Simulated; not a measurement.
**Nudged elastic band run: H₈NPSi**

The input (input.yaml):

```yaml
crystal:
  periodic: [false, false, false]
  atoms:
    - { symbol: Si, position_ang: [0.820288, -0.595811, 1.173508] }
    - { symbol: H, position_ang: [1.503169, -1.166089, -0.020608] }
    - { symbol: H, position_ang: [1.238822, -1.405474, 2.341691] }
    - { symbol: H, position_ang: [1.291627, 0.800734, 1.318763] }
    - { symbol: "N", position_ang: [-0.900715, -0.57681, 1.114726] }
    - { symbol: H, position_ang: [0.899903, 1.215571, -1.706196] }
    - { symbol: P, position_ang: [-0.271003, 1.087029, -2.493543] }
    - { symbol: H, position_ang: [-1.4358, -1.423674, 1.206502] }
    - { symbol: H, position_ang: [-1.389457, 0.108731, 0.564917] }
    - { symbol: H, position_ang: [-1.019448, 2.004524, -1.711749] }
    - { symbol: H, position_ang: [-0.737387, -0.048729, -1.78791] }
basis:
  gaussian: { orbitals: def2-SVP }
hamiltonian:
  xc: { name: BHLYP }
  dispersion: d4
neb:
  order_check: false
  images: 1
  f_tol: 0.05
  max_iterations: 60
  climbing: true
  final_atoms:
    - { symbol: Si, position_ang: [0.02461758, -0.15821976, 0.52348947] }
    - { symbol: H, position_ang: [3.41212279, 0.09987977, -0.68666214] }
    - { symbol: H, position_ang: [0.77041384, -1.43475121, 0.45385078] }
    - { symbol: H, position_ang: [0.83709802, 0.89916609, 1.1655667] }
    - { symbol: "N", position_ang: [-1.37538389, -0.41187901, 1.49287902] }
    - { symbol: H, position_ang: [2.88712944, 0.27565727, -1.1977765] }
    - { symbol: P, position_ang: [-0.25073106, 0.5069595, -1.63541745] }
    - { symbol: H, position_ang: [-1.96682075, -1.21043163, 1.33245449] }
    - { symbol: H, position_ang: [-1.9120795, 0.37277458, 1.8237514] }
    - { symbol: H, position_ang: [-1.18908898, 1.52626923, -1.33237051] }
    - { symbol: H, position_ang: [-1.23727849, -0.46542283, -1.93966425] }
  initial_path:
    images:
      - { positions_ang: [[0.820288, -0.595811, 1.173508], [1.503169, -1.166089, -0.020608], [1.238822, -1.405474, 2.341691], [1.291627, 0.800734, 1.318763], [-0.900715, -0.57681, 1.114726], [0.899903, 1.215571, -1.706196], [-0.271003, 1.087029, -2.493543], [-1.4358, -1.423674, 1.206502], [-1.389457, 0.108731, 0.564917], [-1.019448, 2.004524, -1.711749], [-0.737387, -0.048729, -1.78791]] }
      - { positions_ang: [[0.4469483, -0.20973434, 0.72751625], [1.80225085, -0.07638813, -0.56990911], [0.9050091, -1.60294388, 0.79971124], [1.15539491, 0.81459416, 1.49095693], [-1.10189631, -0.37589632, 1.46940453], [1.73282433, 0.4033131, -1.41542496], [-0.01199065, 0.93252361, -1.49855126], [-1.5838698, -1.26080732, 1.45124808], [-1.76780794, 0.3783088, 1.41180082], [-1.33758115, 1.31307222, -1.81473516], [-0.23928264, -0.31603989, -2.05191636]] }
      - { positions_ang: [[0.02461758, -0.15821976, 0.52348947], [3.41212279, 0.09987977, -0.68666214], [0.77041384, -1.43475121, 0.45385078], [0.83709802, 0.89916609, 1.1655667], [-1.37538389, -0.41187901, 1.49287902], [2.88712944, 0.27565727, -1.1977765], [-0.25073106, 0.5069595, -1.63541745], [-1.96682075, -1.21043163, 1.33245449], [-1.9120795, 0.37277458, 1.8237514], [-1.18908898, 1.52626923, -1.33237051], [-1.23727849, -0.46542283, -1.93966425]] }
```

Launched with:

```bash
$ dft run input.yaml --threads 2 --pin off --max-ram 3072MiB --backend cpu --events-out ev --progress --plain --runs-dir out
```

Output, in part (warnings, iteration lines):

```
NEB end point (image 0): max|allowed force component| = 1.639e-2 eV/Å (the criterion of neb.relax_end_points is 1.000e-2)
NEB end point (image 2): max|allowed force component| = 1.130e-2 eV/Å (the criterion of neb.relax_end_points is 1.000e-2)
NEB iter   1: max|band force component| = 2.014e0 eV/Å  barrier→ = 2.6785 eV  barrier← = 2.5172 eV  Δτ_max = 0.1999 Å  (71 SCF iters)
NEB iter   2: max|band force component| = 1.380e0 eV/Å  barrier→ = 2.3784 eV  barrier← = 2.2171 eV  Δτ_max = 0.1928 Å  (28 SCF iters)
NEB iter   3: max|band force component| = 1.920e0 eV/Å  barrier→ = 2.0218 eV  barrier← = 1.8605 eV  Δτ_max = 0.1982 Å  (27 SCF iters)
NEB iter   4: max|band force component| = 6.029e-1 eV/Å  barrier→ = 1.6008 eV  barrier← = 1.4395 eV  Δτ_max = 0.2000 Å  (26 SCF iters)
NEB iter   5: max|band force component| = 5.308e-1 eV/Å  barrier→ = 1.3289 eV  barrier← = 1.1676 eV  Δτ_max = 0.2000 Å  (27 SCF iters)
NEB iter   6: max|band force component| = 5.929e-1 eV/Å  barrier→ = 1.0714 eV  barrier← = 0.9101 eV  Δτ_max = 0.1002 Å  (26 SCF iters)
NEB iter   7: max|band force component| = 6.173e-1 eV/Å  barrier→ = 0.9385 eV  barrier← = 0.7772 eV  CI = image 1  Δτ_max = 0.0990 Å  (28 SCF iters)
NEB iter   8: max|band force component| = 4.507e-1 eV/Å  barrier→ = 0.8779 eV  barrier← = 0.7166 eV  CI = image 1  Δτ_max = 0.1922 Å  (27 SCF iters)
NEB iter   9: max|band force component| = 5.864e-1 eV/Å  barrier→ = 0.7114 eV  barrier← = 0.5501 eV  CI = image 1  Δτ_max = 0.1952 Å  (28 SCF iters)
NEB iter  10: max|band force component| = 6.539e-1 eV/Å  barrier→ = 0.6131 eV  barrier← = 0.4518 eV  CI = image 1  Δτ_max = 0.1958 Å  (26 SCF iters)
NEB iter  11: max|band force component| = 6.621e-1 eV/Å  barrier→ = 0.5900 eV  barrier← = 0.4287 eV  CI = image 1  Δτ_max = 0.1967 Å  (26 SCF iters)
NEB iter  12: max|band force component| = 9.337e-1 eV/Å  barrier→ = 0.5827 eV  barrier← = 0.4214 eV  CI = image 1  Δτ_max = 0.1972 Å  (27 SCF iters)
NEB iter  13: max|band force component| = 9.425e-1 eV/Å  barrier→ = 0.6036 eV  barrier← = 0.4423 eV  CI = image 1  Δτ_max = 0.1993 Å  (26 SCF iters)
NEB iter  14: max|band force component| = 1.035e0 eV/Å  barrier→ = 0.6479 eV  barrier← = 0.4866 eV  CI = image 1  Δτ_max = 0.1967 Å  (27 SCF iters)
NEB iter  15: max|band force component| = 1.123e0 eV/Å  barrier→ = 0.6211 eV  barrier← = 0.4598 eV  CI = image 1  Δτ_max = 0.1973 Å  (27 SCF iters)
NEB iter  16: max|band force component| = 1.208e0 eV/Å  barrier→ = 0.6083 eV  barrier← = 0.4470 eV  CI = image 1  Δτ_max = 0.1981 Å  (28 SCF iters)
NEB iter  17: max|band force component| = 1.318e0 eV/Å  barrier→ = 0.6186 eV  barrier← = 0.4573 eV  CI = image 1  Δτ_max = 0.1980 Å  (28 SCF iters)
NEB iter  18: max|band force component| = 1.502e0 eV/Å  barrier→ = 0.6109 eV  barrier← = 0.4496 eV  CI = image 1  Δτ_max = 0.1979 Å  (28 SCF iters)
NEB iter  19: max|band force component| = 1.404e0 eV/Å  barrier→ = 0.5372 eV  barrier← = 0.3759 eV  CI = image 1  Δτ_max = 0.1981 Å  (27 SCF iters)
NEB iter  20: max|band force component| = 5.581e-1 eV/Å  barrier→ = 0.4016 eV  barrier← = 0.2403 eV  CI = image 1  Δτ_max = 0.2000 Å  (26 SCF iters)
NEB iter  21: max|band force component| = 2.346e-1 eV/Å  barrier→ = 0.2960 eV  barrier← = 0.1347 eV  CI = image 1  Δτ_max = 0.1992 Å  (28 SCF iters)
NEB iter  22: max|band force component| = 2.225e-1 eV/Å  barrier→ = 0.2819 eV  barrier← = 0.1206 eV  CI = image 1  Δτ_max = 0.0998 Å  (26 SCF iters)
NEB iter  23: max|band force component| = 2.648e-1 eV/Å  barrier→ = 0.2770 eV  barrier← = 0.1157 eV  CI = image 1  Δτ_max = 0.1991 Å  (26 SCF iters)
NEB iter  24: max|band force component| = 4.291e-1 eV/Å  barrier→ = 0.2736 eV  barrier← = 0.1123 eV  CI = image 1  Δτ_max = 0.1994 Å  (27 SCF iters)
NEB iter  25: max|band force component| = 6.149e-1 eV/Å  barrier→ = 0.2798 eV  barrier← = 0.1185 eV  CI = image 1  Δτ_max = 0.2000 Å  (27 SCF iters)
NEB iter  26: max|band force component| = 9.065e-1 eV/Å  barrier→ = 0.3145 eV  barrier← = 0.1532 eV  CI = image 1  Δτ_max = 0.1976 Å  (27 SCF iters)
NEB iter  27: max|band force component| = 1.216e0 eV/Å  barrier→ = 0.3272 eV  barrier← = 0.1659 eV  CI = image 1  Δτ_max = 0.1993 Å  (27 SCF iters)
NEB iter  28: max|band force component| = 1.514e0 eV/Å  barrier→ = 0.3883 eV  barrier← = 0.2270 eV  CI = image 1  Δτ_max = 0.1991 Å  (28 SCF iters)
NEB iter  29: max|band force component| = 1.803e0 eV/Å  barrier→ = 0.4705 eV  barrier← = 0.3092 eV  CI = image 1  Δτ_max = 0.1992 Å  (28 SCF iters)
NEB iter  30: max|band force component| = 1.934e0 eV/Å  barrier→ = 0.5229 eV  barrier← = 0.3616 eV  CI = image 1  Δτ_max = 0.2000 Å  (28 SCF iters)
NEB iter  31: max|band force component| = 2.024e0 eV/Å  barrier→ = 0.5665 eV  barrier← = 0.4052 eV  CI = image 1  Δτ_max = 0.2000 Å  (28 SCF iters)
NEB iter  32: max|band force component| = 1.931e0 eV/Å  barrier→ = 0.6300 eV  barrier← = 0.4687 eV  CI = image 1  Δτ_max = 0.2000 Å  (26 SCF iters)
NEB iter  33: max|band force component| = 1.779e0 eV/Å  barrier→ = 0.6435 eV  barrier← = 0.4822 eV  CI = image 1  Δτ_max = 0.2000 Å  (28 SCF iters)
NEB iter  34: max|band force component| = 1.700e0 eV/Å  barrier→ = 0.7100 eV  barrier← = 0.5487 eV  CI = image 1  Δτ_max = 0.1943 Å  (28 SCF iters)
NEB iter  35: max|band force component| = 2.609e0 eV/Å  barrier→ = 0.8222 eV  barrier← = 0.6609 eV  CI = image 1  Δτ_max = 0.2000 Å  (28 SCF iters)
NEB iter  36: max|band force component| = 2.392e0 eV/Å  barrier→ = 0.9586 eV  barrier← = 0.7973 eV  CI = image 1  Δτ_max = 0.1992 Å  (28 SCF iters)
NEB iter  37: max|band force component| = 1.669e0 eV/Å  barrier→ = 0.9545 eV  barrier← = 0.7932 eV  CI = image 1  Δτ_max = 0.2000 Å  (27 SCF iters)
NEB iter  38: max|band force component| = 1.703e0 eV/Å  barrier→ = 0.9752 eV  barrier← = 0.8139 eV  CI = image 1  Δτ_max = 0.1952 Å  (28 SCF iters)
NEB iter  39: max|band force component| = 1.731e0 eV/Å  barrier→ = 0.8699 eV  barrier← = 0.7086 eV  CI = image 1  Δτ_max = 0.1906 Å  (28 SCF iters)
NEB iter  40: max|band force component| = 1.449e0 eV/Å  barrier→ = 0.8107 eV  barrier← = 0.6494 eV  CI = image 1  Δτ_max = 0.1995 Å  (28 SCF iters)
NEB iter  41: max|band force component| = 1.578e0 eV/Å  barrier→ = 0.8888 eV  barrier← = 0.7275 eV  CI = image 1  Δτ_max = 0.1948 Å  (28 SCF iters)
NEB iter  42: max|band force component| = 1.394e0 eV/Å  barrier→ = 0.7522 eV  barrier← = 0.5909 eV  CI = image 1  Δτ_max = 0.1943 Å  (27 SCF iters)
NEB iter  43: max|band force component| = 1.425e0 eV/Å  barrier→ = 0.7384 eV  barrier← = 0.5771 eV  CI = image 1  Δτ_max = 0.1954 Å  (27 SCF iters)
NEB iter  44: max|band force component| = 1.372e0 eV/Å  barrier→ = 0.7115 eV  barrier← = 0.5502 eV  CI = image 1  Δτ_max = 0.1947 Å  (27 SCF iters)
NEB iter  45: max|band force component| = 1.347e0 eV/Å  barrier→ = 0.6965 eV  barrier← = 0.5352 eV  CI = image 1  Δτ_max = 0.1953 Å  (28 SCF iters)
NEB iter  46: max|band force component| = 1.194e0 eV/Å  barrier→ = 0.6305 eV  barrier← = 0.4692 eV  CI = image 1  Δτ_max = 0.1935 Å  (26 SCF iters)
NEB iter  47: max|band force component| = 1.146e0 eV/Å  barrier→ = 0.6108 eV  barrier← = 0.4495 eV  CI = image 1  Δτ_max = 0.1945 Å  (28 SCF iters)
NEB iter  48: max|band force component| = 1.029e0 eV/Å  barrier→ = 0.5539 eV  barrier← = 0.3926 eV  CI = image 1  Δτ_max = 0.1910 Å  (27 SCF iters)
NEB iter  49: max|band force component| = 1.009e0 eV/Å  barrier→ = 0.5307 eV  barrier← = 0.3694 eV  CI = image 1  Δτ_max = 0.1956 Å  (27 SCF iters)
NEB iter  50: max|band force component| = 9.638e-1 eV/Å  barrier→ = 0.5140 eV  barrier← = 0.3527 eV  CI = image 1  Δτ_max = 0.1884 Å  (27 SCF iters)
NEB iter  51: max|band force component| = 9.411e-1 eV/Å  barrier→ = 0.4907 eV  barrier← = 0.3294 eV  CI = image 1  Δτ_max = 0.1958 Å  (26 SCF iters)
NEB iter  52: max|band force component| = 9.599e-1 eV/Å  barrier→ = 0.4677 eV  barrier← = 0.3064 eV  CI = image 1  Δτ_max = 0.1861 Å  (27 SCF iters)
NEB iter  53: max|band force component| = 9.599e-1 eV/Å  barrier→ = 0.4435 eV  barrier← = 0.2822 eV  CI = image 1  Δτ_max = 0.1953 Å  (27 SCF iters)
NEB iter  54: max|band force component| = 7.811e-1 eV/Å  barrier→ = 0.3933 eV  barrier← = 0.2320 eV  CI = image 1  Δτ_max = 0.1829 Å  (28 SCF iters)
NEB iter  55: max|band force component| = 6.408e-1 eV/Å  barrier→ = 0.3519 eV  barrier← = 0.1906 eV  CI = image 1  Δτ_max = 0.1462 Å  (26 SCF iters)
NEB iter  56: max|band force component| = 4.552e-1 eV/Å  barrier→ = 0.2988 eV  barrier← = 0.1375 eV  CI = image 1  Δτ_max = 0.0743 Å  (27 SCF iters)
NEB iter  57: max|band force component| = 4.471e-1 eV/Å  barrier→ = 0.2902 eV  barrier← = 0.1289 eV  CI = image 1  Δτ_max = 0.1470 Å  (27 SCF iters)
NEB iter  58: max|band force component| = 2.715e-1 eV/Å  barrier→ = 0.2522 eV  barrier← = 0.0909 eV  CI = image 1  Δτ_max = 0.1809 Å  (27 SCF iters)
NEB iter  59: max|band force component| = 1.746e-1 eV/Å  barrier→ = 0.2302 eV  barrier← = 0.0689 eV  CI = image 1  Δτ_max = 0.0998 Å  (27 SCF iters)
NEB iter  60: max|band force component| = 1.421e-1 eV/Å  barrier→ = 0.2234 eV  barrier← = 0.0621 eV  CI = image 1  Δτ_max = 0.1986 Å  (27 SCF iters)
Error: NEB band did not converge after 60 iterations: max|band force component| = 1.42e-1 eV/Å (threshold 5.0e-2); raise `neb.max_iterations` in a new run, which can start from the last band evaluated (`neb.initial_path`, with `crystal.atoms` and `neb.final_atoms` set to its first and last images), …
```

It did not converge within its limit. The band didn't meet its force threshold, so its energies are provisional: the largest band force was still 0.14 eV/Å, and over the last iterations the top moved between 0.22 and 0.25 eV. Neighbouring images lie up to 7.2 Å apart, so the band is torn or far too coarse. So few images can step over the top or miss a turn of the path. The orbitals stay closed-shell, which can raise the energy where a bond breaks towards radicals; this wasn't checked here.

Final band (atoms are numbered from 1 in the order of the input):

```tsv
image	path coordinate (Å)	energy (kJ/mol)	Si1–H2 (Å)	H6–P7 (Å)	Si1–P7 (Å)
0	0.00	0.0	1.49	1.42	4.18
1	6.32	21.5	5.21	3.20	2.27
2	13.53	15.6	3.61	3.18	2.28
```

Time of the run: 81 s on 2 threads of Intel(R) Xeon(R) Platinum 8488C (Sapphire Rapids), with other jobs on the host, peak memory 0.2 GiB.
